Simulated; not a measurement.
The volume per atom in a series of structures.

Cell A: Au (fcc, Fm-3m), 1 atom in the cell, k-point mesh 26×26×26 on the run's own vectors.
```
Au
1.0
    0.00000     2.07893     2.07893
    2.07893     0.00000     2.07893
    2.07893     2.07893     0.00000
Au
1
Direct
  0.00000   0.00000   0.00000
```

Cell B: Au (diamond, Fd-3m), 2 atoms in the cell; this is a structure built by hand that this text hasn't matched to a measured one, k-point mesh 18×18×18 on the run's own vectors.
```
CELL_PARAMETERS angstrom
      0.00000     3.08134     3.08134
      3.08134     0.00000     3.08134
      3.08134     3.08134     0.00000
ATOMIC_POSITIONS crystal
  Au 0.00000 0.00000 0.00000
  Au 0.25000 0.25000 0.25000
```

Computed with an electronic-structure code (plane waves, PAW), the program's default PAW set. Each column's cells are at rest at that level. The structures are the rest points that the relaxations reached, not proven lowest. The meshes named are those of the closing points.

Values (Å³):

```json
[
 {"cell": "A", "PBE": "17.97", "r2SCAN (own geometry)": "17.54"},
 {"cell": "B", "PBE": "29.26", "r2SCAN (own geometry)": "28.04"}
]
```

With PBE the value of B exceeds that of A by 11.29 Å³. With r2SCAN (own geometry) the value of B exceeds that of A by 10.5 Å³.

The program is a quantum-chemistry and plane-wave code.
